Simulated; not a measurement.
We consider rock-salt TiN, described by PBEsol (plane waves, PAW).

A relaxed, unreconstructed slab of the (100) face has 12 atoms, two equal faces of 8.837 Å² each and an energy of -17135.7494 eV. A bulk cell of 4 atoms with the same orientation and in-plane k mesh has -5712.4603 eV. Energies are extrapolated to zero smearing.

Run with plane-wave cutoff 500 eV, 16×16×1 k mesh (along the axes of the cell as run), Fermi–Dirac smearing 0.05 eV, scalar-relativistic PAW data made under PBE.

Worked out: γ = (E_slab − N E_bulk per atom)/2A = [-17135.7494 − 12 × (-5712.4603/4)]/(2 × 8.837) = 0.0923 eV/Å². With 16.022 J/m² per eV/Å² this is 1.48 J/m², or 0.82 eV per surface cell and face.

Note: the run warned of electron density left in the vacuum.
